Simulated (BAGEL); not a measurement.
# C2H3O+ (SMILES CC#[O+]): HF/3-21G (density fitting with qzvpp-jkfit)

Aim: the vertical singlet–triplet gap of C2H3O+ at HF/3-21G (density fitting with qzvpp-jkfit), from 2 runs. 

The calculation is run with BAGEL 1.2.2.

6 further runs of the same task are left out: 4 that didn't finish, 2 set aside as unsound or not needed.

### Step 1. The system as given

C2H3O+ has 6 atoms, charge +1, and is taken as a singlet. SMILES: `CC#[O+]`. The shape is that of a PBE0-D4/def2-TZVP optimisation.

Bond lengths: C1–C2 1.418 Å, C2–O3 1.111 Å, C1–H4 1.098 Å, C1–H5 1.098 Å, C1–H6 1.098 Å. Angles: C1–C2–O3 180.0°, C2–C1–H4 108.3°, C2–C1–H5 108.3°, C2–C1–H6 108.3°, H4–C1–H5 110.6°, H4–C1–H6 110.6°, H5–C1–H6 110.6°.

### Step 2. The energy at HF/3-21G (density fitting with qzvpp-jkfit)

File input.json:

```json
{ "bagel": [

{
  "title": "molecule",
  "basis": "3-21g",
  "df_basis": "qzvpp-jkfit",
  "angstrom": "true",
  "geometry": [
    { "atom": "C", "xyz": [      -0.321600,       0.308400,      -0.192600 ] },
    { "atom": "C", "xyz": [       0.617700,      -0.592600,       0.370000 ] },
    { "atom": "O", "xyz": [       1.353900,      -1.298000,       0.810700 ] },
    { "atom": "H", "xyz": [      -0.073700,       0.447100,      -1.253200 ] },
    { "atom": "H", "xyz": [      -1.324100,      -0.126000,      -0.083500 ] },
    { "atom": "H", "xyz": [      -0.252100,       1.261200,       0.348500 ] }
  ]
},

{
  "title": "hf",
  "charge": 1
},

{
  "title": "print",
  "file": "orbitals.molden",
  "orbitals": "true"
}

]}
```

Run with:

```bash
BAGEL_NUM_THREADS=1 BAGEL input.json > input.out
```

Standard output:

```text
* using 1 threads per process

  ===============================================================
  ===============================================================

  *** Geometry ***

  { "atom" : "C", "xyz" : [     -0.607736,      0.582792,     -0.363961 ] },
  { "atom" : "C", "xyz" : [      1.167284,     -1.119852,      0.699199 ] },
  { "atom" : "O", "xyz" : [      2.558500,     -2.452865,      1.532001 ] },
  { "atom" : "H", "xyz" : [     -0.139273,      0.844897,     -2.368205 ] },
  { "atom" : "H", "xyz" : [     -2.502186,     -0.238105,     -0.157792 ] },
  { "atom" : "H", "xyz" : [     -0.476400,      2.383323,      0.658570 ] },

  Number of auxiliary basis functions:      281

  Since a DF basis is specified, we compute 2- and 3-index integrals:
    o Being stored without compression. Storage requirement is 0.002 GB

  Number of basis functions:       33
  Number of electrons      :       23

    * METHOD: MOLECULE                             0.04

  *** RHF ***

  === Nuclear Repulsion ===
    64.7081351601

      * DIIS with orbital gradients will be used.

  === RHF iteration (3-21g) ===
      0       -151.07598043          0.03646009           0.00
      1       -151.11842157          0.03671044           0.00
      2       -151.19908990          0.00262166           0.00
      3       -151.20012842          0.00077587           0.00
      4       -151.20021244          0.00022710           0.01
      5       -151.20022305          0.00005950           0.00
      6       -151.20022357          0.00001331           0.00
      7       -151.20022359          0.00000181           0.00
      8       -151.20022360          0.00000091           0.01
      9       -151.20022360          0.00000024           0.01
     10       -151.20022360          0.00000004           0.00
     11       -151.20022360          0.00000001           0.00
     12       -151.20022360          0.00000000           0.00
    * SCF iteration converged.

    * Permanent dipole moment:
           (    0.786032,    -0.753296,     0.470606) a.u.

    * METHOD: HF                                   0.10

    * METHOD: PRINT                                0.00

  ===============================================================
```

Wall time 0.32 s (1 thread of Arm Neoverse V2, shared host).

### Step 3. The triplet at the same level

File hf.json:

```json
{ "bagel" : [

{
  "title" : "molecule",
  "basis" : "3-21g",
  "df_basis" : "qzvpp-jkfit",
  "angstrom" : true,
  "geometry" : [
    { "atom" : "C", "xyz" : [   -0.321600,    0.308400,   -0.192600 ] },
    { "atom" : "C", "xyz" : [    0.617700,   -0.592600,    0.370000 ] },
    { "atom" : "O", "xyz" : [    1.353900,   -1.298000,    0.810700 ] },
    { "atom" : "H", "xyz" : [   -0.073700,    0.447100,   -1.253200 ] },
    { "atom" : "H", "xyz" : [   -1.324100,   -0.126000,   -0.083500 ] },
    { "atom" : "H", "xyz" : [   -0.252100,    1.261200,    0.348500 ] }
  ]
},
{ "title" : "uhf", "charge" : 1, "nopen" : 2 },
{ "title" : "print", "file" : "orbitals.molden", "orbitals" : true }

]}
```

Run with:

```bash
BAGEL_NUM_THREADS=1 BAGEL hf.json > hf.out
```

Standard output:

```text
* using 1 threads per process

  ===============================================================
  ===============================================================

  *** Geometry ***

  { "atom" : "C", "xyz" : [     -0.607736,      0.582792,     -0.363961 ] },
  { "atom" : "C", "xyz" : [      1.167284,     -1.119852,      0.699199 ] },
  { "atom" : "O", "xyz" : [      2.558500,     -2.452865,      1.532001 ] },
  { "atom" : "H", "xyz" : [     -0.139273,      0.844897,     -2.368205 ] },
  { "atom" : "H", "xyz" : [     -2.502186,     -0.238105,     -0.157792 ] },
  { "atom" : "H", "xyz" : [     -0.476400,      2.383323,      0.658570 ] },

  Number of auxiliary basis functions:      281

  Since a DF basis is specified, we compute 2- and 3-index integrals:
    o Being stored without compression. Storage requirement is 0.002 GB

  Number of basis functions:       33
  Number of electrons      :       23

    * METHOD: MOLECULE                             0.04

  *** Open-shell HF ***

  === Nuclear Repulsion ===
    64.7081351601

      * DIIS with orbital gradients will be used.

  === UHF iteration (3-21g) ===
      0       -150.74947260          0.06411202           0.01
      1       -150.82662339          0.05969010           0.01
      2       -150.86210282          0.04478450           0.01
      3       -150.90957058          0.00989345           0.01
      4       -150.92309843          0.00860628           0.01
      5       -150.93993544          0.00454996           0.01
      6       -150.94366413          0.00271035           0.01
      7       -150.94431022          0.00150486           0.01
      8       -150.94440907          0.00055546           0.01
      9       -150.94442097          0.00045498           0.01
[... 66 lines of this table left out ...]
     76       -150.94447497          0.00000021           0.01
     77       -150.94447497          0.00000005           0.01
     78       -150.94447497          0.00000001           0.01
     79       -150.94447497          0.00000001           0.01
    * SCF iteration converged.

    * S^2 (UHF) is 2.0142

    * Permanent dipole moment:
           (    0.372002,    -0.393918,     0.204632) a.u.

    * METHOD: UHF                                  0.76

    * METHOD: PRINT                                0.00

  ===============================================================
```

Run time: 0.97 s. Hardware: 1 thread of Arm Neoverse V2, shared host.

### Step 4. Outcome

At HF/3-21G (density fitting with qzvpp-jkfit):

| quantity | value |
| --- | --- |
| singlet: total energy | -151.20022 Eh |
| singlet: HOMO energy | -23.03 eV |
| singlet: LUMO energy | -3.90 eV |
| singlet: HOMO–LUMO gap | 19.13 eV |
| triplet: total energy | -150.94447 Eh |
| triplet: ⟨S²⟩ | 2.014 |
| vertical energy of the triplet above the singlet | 6.959 eV |

What this shows: At this shape the triplet lies 6.96 eV (160 kcal/mol) above the singlet.
